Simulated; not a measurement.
The gradient vanishes at this geometry of CH2 (point group C2v).

```xyz
3

C     -0.0018     0.2830    -0.0143
H     -0.9923    -0.1484    -0.0076
H      0.9940    -0.1346     0.0219
```
Charge 0, spin multiplicity 3.

**Question.** Minimum or saddle, according to frozen-core CCSD(T)/def2-TZVP, unrestricted?

**Answer.** Minimum. Harmonic wavenumbers (cm⁻¹): 1097, 3137, 3364. No other multiplicity that converged ends lower. At this point <S²> of the reference = 2.02.
